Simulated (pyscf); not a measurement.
Structures and frequencies: ωB97X-D3(BJ)/def2-SVP in PySCF. Correlated levels are frozen-core, on RHF or UHF. ΔMP2 is the change of the MP2 total energy from the triple- to the quadruple-zeta basis.

**Question.** Estimate by transition-state theory the rate constant of SiH₂ [singlet] + H₃C–CH₃ → SiH₄ + H₂C=CH₂ (singlet surface; C–H, C–H broken, H–Si, H–Si formed) at 600 K, with CCSD(T)/def2-TZVPP + ΔMP2(QZVPP) energies (ideal gas, 1 atm, RRHO with modes under 100 cm⁻¹ raised to 100, one conformer, R ln 2 for chiral ones without a mode under 150 cm⁻¹; no tunnelling).

**Answer.** The electronic barrier is 37.0 kcal/mol and the thermal terms add +15.0, so ΔG‡ = 52.0 kcal/mol. With k_BT/h = 1.25e+13 s⁻¹ and RT = 1.192 kcal/mol, and a volume of 8.18e-20 cm³ per molecule at 1 atm, k = 1.2e-25 cm³ molecule⁻¹ s⁻¹. Wigner's tunnelling factor for 1494i cm⁻¹ would be 1.54, likely too low at so high a frequency. A shift of 1 kcal/mol in the barrier changes k by a factor 2.3. On the reactant side the descent ends in a complex, 5.6 kcal/mol under the separated species and 43.2 kcal/mol under the saddle at ωB97X-D3(BJ)/def2-TZVP. This is the saddle that the search found; another between the same sides may lie lower. The CCSD(T) − MP2 part came from the unnamed code, without density fitting, on the same reference.
